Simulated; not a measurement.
Input file:

```yaml
crystal:
  periodic: [false, false, false]
  atoms:
    - {symbol: Ge, position_ang: [0.000000, 0.000000, 0.000000]}
    - {symbol: O, position_ang: [0.000000, 0.000000, 2.982000]}
basis:
  gaussian: {orbitals: cc-pVTZ}
magnetization: {spin_polarized: true, initial_magnetization: 0}
correlation: {method: ccsd_t, electrons: outside_noble_gas}
output: {forces: true}
```

```sh
$ dft run in.yaml --threads 1 --pin off --events-out ev --progress --plain --max-ram 2393MiB
```

The program prints:

```
464 factors; integrals over basis functions are off by at most 1.0e-3 eV
mean field evaluation 1: about -58484.4949 eV, gradient 5.0e1 eV
mean field evaluation 2: about -58484.4956 eV, gradient 5.0e1 eV
mean field evaluation 4: about -58488.5123 eV, gradient 4.1e1 eV
mean field evaluation 8: about -58504.5129 eV, gradient 3.2e0 eV
mean field evaluation 16: about -58504.8669 eV, gradient 1.7e-6 eV
mean field evaluation 32: about -58507.9428 eV, gradient 4.3e-1 eV
mean field evaluation 64: about -58507.6538 eV, gradient 3.4e-1 eV
mean field evaluation 96: about -58504.8669 eV, gradient 3.9e-3 eV
mean field evaluation 128: about -58509.2983 eV, gradient 7.6e-5 eV
mean field evaluation 160: about -58509.2710 eV, gradient 2.2e0 eV
...
cycle   8  -6.45780953 eV  change    9.9e-8 eV  update   1.9e-7
cycle   9  -6.45780951 eV  change    1.9e-8 eV  update   1.2e-7
cycle  10  -6.45780935 eV  change    1.6e-7 eV  update   1.1e-7
cycle  11  -6.45780917 eV  change    1.8e-7 eV  update   8.4e-8
cycle  12  -6.45780907 eV  change    9.8e-8 eV  update   5.5e-8
cycle  13  -6.45780904 eV  change    3.6e-8 eV  update   4.0e-8
cycle  14  -6.45780902 eV  change    2.0e-8 eV  update   2.9e-8
cycle  15  -6.45780900 eV  change    1.7e-8 eV  update   2.3e-8
cycle  16  -6.45780901 eV  change   -7.8e-9 eV  update   2.0e-8
cycle  17  -6.45780903 eV  change   -2.0e-8 eV  update   1.6e-8
perturbative correction -0.20938053 eV, -0.0076945927 hartree
the calculation of the forces begins
the multipliers restart with 30 DIIS vectors
Total energy: -58515.90110436 eV, -2150.4197020829 hartree
Atom 0 at     0.000000     0.000000     0.000000 Å, force     0.000000     0.000000     1.475711 eV/Å
Atom 1 at     0.000000     0.000000     2.982000 Å, force    -0.000000    -0.000000    -1.475711 eV/Å
Dipole moment:     0.000000     0.000000    -0.564365 e Å
```

Forces (eV/Å):
```
Ge   0.000  0.000  1.476
O    0.000  0.000 -1.476
```

Ran on 1 thread of Intel Xeon 6975P-C, shared host: 74 s wall, 0.37 GiB peak host memory.
